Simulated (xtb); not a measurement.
xtb input (GFN1-xTB):

```bash
xtb mol.xyz --gfn 1 --sp --chrg -1 --uhf 0
```
mol.xyz:
```
6

C     -0.11297246    -0.82618696    -0.93497238
S     -0.00494597    -0.01071399     0.86956393
C     -0.02158301     0.64831402    -0.84621075
H      0.92219812    -1.19358984    -1.06328472
H      0.88672315     1.20370038    -1.10909744
H     -0.92245285     1.22855104    -1.05354184
```

End of the output:

```
         :::::::::::::::::::::::::::::::::::::::::::::::::::::
         ::                     SUMMARY                     ::
         :::::::::::::::::::::::::::::::::::::::::::::::::::::
         :: total energy              -9.631420281771 Eh    ::
         :: gradient norm              0.040454897451 Eh/a0 ::
         :: HOMO-LUMO gap              3.808899229050 eV    ::
         ::.................................................::
         :: SCC energy                -9.702640370262 Eh    ::
         :: -> electrostatic           0.147349114988 Eh    ::
         :: repulsion energy           0.072684015228 Eh    ::
         :: dispersion energy         -0.001463926737 Eh    ::
         :: halogen bond corr.         0.000000000000 Eh    ::
         :: add. restraining           0.000000000000 Eh    ::
         :: total charge              -1.000000000000 e     ::
         :::::::::::::::::::::::::::::::::::::::::::::::::::::

           -------------------------------------------------
          |                Property Printout                |
           -------------------------------------------------

    * Orbital Energies and Occupations

         #    Occupation            Energy/Eh            Energy/eV
      -------------------------------------------------------------
         1        2.0000           -0.5585985             -15.2002
         2        2.0000           -0.3769627             -10.2577
         3        2.0000           -0.3150229              -8.5722
         4        2.0000           -0.2939827              -7.9997
         5        2.0000           -0.2360075              -6.4221
         6        2.0000           -0.1983857              -5.3983
         7        2.0000           -0.1582531              -4.3063
         8        2.0000           -0.1274536              -3.4682
         9        2.0000           -0.0884517              -2.4069 (HOMO)
        10                          0.0515227               1.4020 (LUMO)
        11                          0.0911538               2.4804
        12                          0.1386323               3.7724
        13                          0.1558502               4.2409
        14                          0.2019003               5.4940
        15                          0.2735815               7.4445
        16                          0.2747478               7.4763
        17                          0.2786344               7.5820
Note: The following floating-point exceptions are signalling: IEEE_DENORMAL
normal termination of xtb
        18                          0.3289775               8.9519
        19                          0.3882963              10.5661
        20                          0.4997837              13.5998
       ...                                ...                  ...
        23                          0.6304506              17.1554
      -------------------------------------------------------------
                  HL-Gap            0.1399745 Eh            3.8089 eV
             Fermi-level           -0.0184645 Eh           -0.5024 eV

  Mulliken/CM5 charges         n(s)   n(p)   n(d)
     1C    -0.44546 -0.48958   1.347  3.098  0.000
     2S    -0.38470 -0.41471   1.955  4.434 -0.004
     3C     0.05382 -0.03434   1.004  2.942  0.000
     4H    -0.07053 -0.01628   1.071  0.000  0.000
     5H    -0.07331 -0.01991   1.073  0.000  0.000
     6H    -0.07981 -0.02519   1.080  0.000  0.000

Wiberg/Mayer (AO) data.
largest (>0.10) Wiberg bond orders for each atom

 ---------------------------------------------------------------------------
     #   Z sym  total        # sym  WBO       # sym  WBO       # sym  WBO
 ---------------------------------------------------------------------------
     1   6 C    2.987 --     3 C    1.081     4 H    1.030     2 S    0.829
     2  16 S    1.796 --     3 C    0.914     1 C    0.829
     3   6 C    3.958 --     1 C    1.081     6 H    0.986     5 H    0.977
                             2 S    0.914
     4   1 H    1.056 --     1 C    1.030
     5   1 H    1.028 --     3 C    0.977
     6   1 H    1.057 --     3 C    0.986
 ---------------------------------------------------------------------------

Topologies differ in total number of bonds
Writing topology from bond orders to xtbtopo.mol

 dipole moment from electron density (au)
     X       Y       Z
   0.5886   1.1448   0.6153  total (Debye):    3.627

           -------------------------------------------------
          | TOTAL ENERGY               -9.631420281771 Eh   |
          | GRADIENT NORM               0.040454897451 Eh/α |
          | HOMO-LUMO GAP               3.808899229050 eV   |
           -------------------------------------------------

------------------------------------------------------------------------
------------------------------------------------------------------------
 total:
 SCF:
```
